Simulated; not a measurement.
Consider the substitution at a C–C bond: `CC1(S)C=N1` + `NC(O)O` → `CNC(O)O` + `SC1C=N1`.

Computed with an electronic-structure code on PBE0-D4/def2-TZVP structures; ΔE is electronic, products minus reactants. CBS: MP2 limit from def2 TZ/QZ plus the TZ coupled-cluster correction, frozen cores. DFT in def2-TZVPP. Each species was taken in one conformer, which may not be the lowest.

**Question.** Is it downhill or uphill in electronic energy at CCSD(T)/CBS, and by how much? (Estimate.)

**Answer.** Computed: Uphill: ΔE = +0.53 eV.

**Question.** What do these levels give: PBE-D4, r2SCAN-D4, PBE0-D4, ωB97M-V, B2PLYP, PBE, HF/def2-TZVPP, MP2/def2-TZVPP, SCS-MP2/def2-TZVPP, CCSD/def2-TZVPP, MP2/def2-QZVPP, HF/CBS(def2)? (Estimate.)

**Answer.** The program gave: PBE-D4 0.51, r2SCAN-D4 0.52, PBE0-D4 0.50, ωB97M-V 0.48, B2PLYP 0.49, PBE 0.50, HF/def2-TZVPP 0.42, MP2/def2-TZVPP 0.55, SCS-MP2/def2-TZVPP 0.51, CCSD/def2-TZVPP 0.48, MP2/def2-QZVPP 0.57, HF/CBS(def2) 0.42 eV.

Largest T1 diagnostic among the species: 0.012.

In def2-TZVPP, CCSD(T) changes the Hartree–Fock value by +0.08 eV (the triples alone add +0.02 eV) and MP2 changes it by +0.14 eV.

Wall times of runs on species here (7 to 12 atoms): PBE-D4/def2-TZVPP single point (4 runs), 1.8 to 2.3 s each on 2 to 4 threads; PBE0-D4/def2-TZVP vibrational analysis (2 runs), 76 to 80 s each on 2 threads. They ran on Arm Neoverse V1 or Arm Neoverse V2. The hosts were shared, so the times are rough. The program was a development build.
